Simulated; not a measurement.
Program: an electronic-structure code.

Input file:

```yaml
crystal:
  periodic: [false, false, false]
  atoms:
    - { symbol: "N", position_ang: [-1.389191, 0.14131, 0.53838] }
    - { symbol: C, position_ang: [0.025616, -0.135513, 0.594321] }
    - { symbol: O, position_ang: [0.696812, 1.007694, 1.007036] }
    - { symbol: F, position_ang: [0.197878, -1.170134, 1.516782] }
    - { symbol: C, position_ang: [0.677998, -0.572922, -0.725539] }
    - { symbol: O, position_ang: [0.464694, 0.410623, -1.718684] }
    - { symbol: H, position_ang: [-1.575912, 0.612818, -0.35917] }
    - { symbol: H, position_ang: [-1.913753, -0.742384, 0.531378] }
    - { symbol: H, position_ang: [0.070949, 1.459822, 1.611069] }
    - { symbol: H, position_ang: [0.203918, -1.513724, -1.070261] }
    - { symbol: H, position_ang: [1.758102, -0.78073, -0.537249] }
    - { symbol: H, position_ang: [0.859789, 1.228039, -1.354062] }
basis:
  gaussian: { orbitals: def2-SVP }
hamiltonian:
  xc: pbe
neb:
  order_check: false
  images: 7
  f_tol: 0.05
  max_iterations: 3
  final_atoms:
    - { symbol: "N", position_ang: [-1.34148429, -0.30175992, 0.8393151] }
    - { symbol: C, position_ang: [-0.04889398, 0.1668188, 0.41509226] }
    - { symbol: O, position_ang: [0.02297186, 1.53227415, 0.54439562] }
    - { symbol: F, position_ang: [0.88020308, -0.45497898, 1.29750916] }
    - { symbol: C, position_ang: [0.41540568, -0.2468541, -0.9897922] }
    - { symbol: O, position_ang: [1.75354498, 0.0841621, -1.25001566] }
    - { symbol: H, position_ang: [-2.06789982, 0.03774638, 0.19739652] }
    - { symbol: H, position_ang: [-1.37863878, -1.32784935, 0.85511237] }
    - { symbol: H, position_ang: [-0.40099432, 1.72978164, 1.40530377] }
    - { symbol: H, position_ang: [-0.21791899, 0.27436906, -1.7385926] }
    - { symbol: H, position_ang: [0.20980943, -1.3451037, -1.08226494] }
    - { symbol: H, position_ang: [2.25079515, -0.20370709, -0.45945839] }
  initial_path: idpp
  optimiser: bfgs
```

Launched with:

```bash
$ dft run input.yaml --threads 2 --pin off --max-ram 3072MiB --backend cpu --events-out ev --progress --plain --runs-dir out
```

**Question.** What happens when this is run?

**Answer.** The input was rejected before any iteration.

```
Error: YAML parse error: error: line 39 column 14: unknown variant `bfgs`, expected one of quadratic_models, fire, lbfgs
  --> <input>:39:14
   |
37 |     - { symbol: H, position_ang: [2.25079515, -0.20370709, -0.45945839] }
38 |   initial_path: idpp
39 |   optimiser: bfgs
   |              ^ unknown variant `bfgs`, expected one of quadratic_models, fire, lbfgs
```

Run time: the PBE/def2-SVP path search behind this (12 atoms in its input) lasted 0.05 s of wall time on 2 threads of AMD EPYC 7R43 (Zen 3). The host was shared with other jobs. The program was a development build.
